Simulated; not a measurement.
Input file:

```yaml
crystal:
  periodic: [false, false, false]
  atoms:
    - {symbol: C, position_ang: [0.000000, 0.000000, -2.633800]}
    - {symbol: P, position_ang: [0.000000, 0.000000, -1.038100]}
    - {symbol: H, position_ang: [0.000000, 0.000000, 3.671900]}
basis:
  gaussian: {orbitals: 6-31G}
correlation: {method: sc_nevpt2, electrons: all, active_space: {window: {electrons: 2, orbitals: 2}, states: [{multiplicity: 2, weights: []}]}}
```

```sh
$ dft run in.yaml --threads 1 --pin off --events-out ev --progress --plain --max-ram 2393MiB
```

(1) How does this run end?

Answers

(1) Refused. The input was made wrong on purpose (impossible set of states or weights), so the run isn't a sound calculation of what was asked.
```
Error: set 0 has no weights, but each of its states needs one positive weight
```

Timing: the run behind this (3 atoms in its input) lasted 0.03 s of wall time on one thread of Arm Neoverse V2. The host was shared, so the time is rough. The program was a development build.
